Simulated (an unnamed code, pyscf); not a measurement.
H₃C–AlH–CH₃ → methane (CH₄) + H₃C–Al [singlet], a 1,1-elimination on the singlet surface: Al–C, Al–H broken, C–H formed. Single points on ωB97X-D3(BJ)/def2-SVP structures (PySCF, gas phase). Wave-function energies: unnamed code, frozen core, RHF or UHF references. In kJ/mol, from the lowest reactant structure found, which keeps one soft imaginary mode (29i cm⁻¹) and so is not quite a minimum.

```tsv
level	barrier	reaction energy
r²SCAN/def2-TZVP	294.03	+113.24
M06-2X/def2-TZVP	312.02	+92.16
CCSD(T)/cc-pV(D+d)Z	312.18	+74.33
CCSDT(Q)/cc-pV(D+d)Z	(withheld)	(withheld)
CCSD(T)/cc-pV(T+d)Z	312.87	+89.50
CCSD(T)/cc-pV(Q+d)Z	(withheld)	+95.97
```

**Question.** Complete the blanks.

**Answer.** 
- CCSDT(Q)/cc-pV(D+d)Z, barrier: 309.16
- CCSDT(Q)/cc-pV(D+d)Z, reaction energy: +74.42
- CCSD(T)/cc-pV(Q+d)Z, barrier: 313.94

In cc-pV(D+d)Z, going from CCSD(T) to CCSDT(Q) shifts the barrier by -3.02 and the reaction energy by +0.09 kJ/mol. With HF in the quadruple-zeta basis and the correlation energy extrapolated as X⁻³ from X = 3, 4, CCSD(T) gives 314.67 and +99.45; adding the double-zeta shift gives ΔE‡ = 311.66 and ΔE = +99.54 kJ/mol, without core correlation, relativity or geometry relaxation at these levels. One saddle was located; it need not be the lowest between these sides.
